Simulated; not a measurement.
**Wurtzite InN: elastic constant C12 by level of theory**

No measured value is used here.

| level (code) | value (GPa) | cell (Å³/atom) |
|---|---|---|
| LDA | 116 | 15.05 |
| BLYP | 77.5 | 16.72 |
| PBE | 92.9 | 16.06 |
| PBEsol | 107 | 15.47 |
| RPBE | 83.5 | 16.47 |
| r²SCAN+rVV10 | 115 | 15.46 |

LDA, BLYP, PBE, PBEsol, RPBE, r²SCAN+rVV10: the solid has no gap at this level, which affects its response. Each level is taken at its own relaxed cell. Cutoffs differ between the levels. The program's density-functional and Hartree–Fock values are scalar-relativistic unless marked +SOC, with PAW data made under PBE.

The program is a first-principles code.
